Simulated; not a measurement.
Born–Oppenheimer molecular dynamics of C$_{4}$H$_{7}$FS (13 atoms, charge 0, multiplicity 1). It starts at the highest image of a converged band. Of that band: Neighbouring images differ by up to 1.9 eV, so the band resolves the path poorly. A vibrational analysis at the climbing image gives one clearly imaginary mode, 1216i cm⁻¹, and a faint second one (15i cm⁻¹) that may be numerical noise or a soft torsion: probably a first-order saddle point.

Theory: RKS PBE-D4/def2-SVP.

```json
{"ensemble": "NVE (velocity Verlet)", "time step": "0.5 fs", "steps asked": "200", "starting velocities drawn for": "300 K", "seed": "12238"}
```

First frame:

```xyz
13
Properties=species:S:1:pos:R:3
C -1.026 -1.647 0.875
C 0.051 -0.874 0.652
C 0.469 -0.366 -0.706
C -0.098 1.011 -1.030
F -1.466 0.976 -1.005
S 0.569 2.404 -0.133
H -1.646 -2.019 0.043
H -1.329 -1.937 1.894
H 0.638 -0.509 1.515
H 1.575 -0.330 -0.794
H 0.106 -1.055 -1.500
H 1.438 1.935 -1.163
H 0.741 2.377 1.368
```

**Question.** What does the run give?

**Answer.** The run went to its last step.

* steps done: 200
* time covered: 100 fs
* mean temperature over the second half: 1395 K
* spread of the potential energy over the second half: 34.4 meV per atom
* mean potential energy of the second half above the start: -120.0 meV per atom

The conserved energy stayed within 2.1 meV per atom of its start (net change 0.11 meV per atom), so there is no drift, though single steps change it by up to 29 meV in the whole system, a sign of fast motions only just resolved. The system heated up, since it started high on the potential surface and ran downhill. A run of 0.1 ps of so small a system gives no equilibrium averages. The orbitals stay closed-shell, which can raise the energy where a bond breaks towards radicals; this wasn't checked here.

**Question.** What happens to the structure?

**Answer.** The step under study would form S6–H12 and break C4–H12. These pairs go: S6–H12 1.43 → 2.81 Å, C4–H12 1.80 → 0.96 Å. In the last frame they stand as before the step (other bonds may differ from the relaxed reactants and products). These pairs come and go: their bonding changes 12 times, last at 97 of 100 fs, so the outcome isn't settled. It ends as one piece, C4H7FS. Pairs count as bonded within 1.25 times the sum of covalent radii (0.12 Å more for H–H). Another seed would give other details.

**Question.** How do temperature and energy run in time?

**Answer.** 
```csv
time (fs),T (K),potential energy less start (eV),conserved less start (meV/atom)
0.0,300,0.000,0.00
3.0,192,0.155,0.12
6.0,157,0.205,0.06
9.0,138,0.231,0.09
12.0,158,0.203,0.07
15.0,174,0.179,0.06
18.0,165,0.194,0.13
21.0,377,-0.108,0.14
24.0,1052,-1.066,0.26
27.0,2381,-2.965,-0.45
30.0,2262,-2.794,-0.36
33.0,1010,-1.007,0.17
36.0,738,-0.620,0.22
39.0,1553,-1.787,-0.45
42.0,2283,-2.833,-1.05
45.0,1307,-1.430,0.12
48.0,578,-0.394,0.17
51.0,931,-0.895,0.14
54.0,1291,-1.428,-1.50
57.0,2125,-2.616,-1.61
60.0,1572,-1.807,0.11
63.0,1260,-1.365,0.04
66.0,1351,-1.494,0.03
69.0,1411,-1.598,-1.39
72.0,1681,-1.985,-1.61
75.0,1432,-1.609,0.05
78.0,1046,-1.060,0.08
81.0,1154,-1.213,0.08
84.0,1627,-1.895,-0.63
87.0,968,-0.942,0.67
90.0,1579,-1.820,-0.11
93.0,1224,-1.312,0.11
96.0,1597,-1.844,0.02
99.0,1840,-2.205,-1.22
```

Time of the run: 7.2 min on 2 threads of Arm Neoverse V2, on a shared host, peak memory 0.16 GiB.
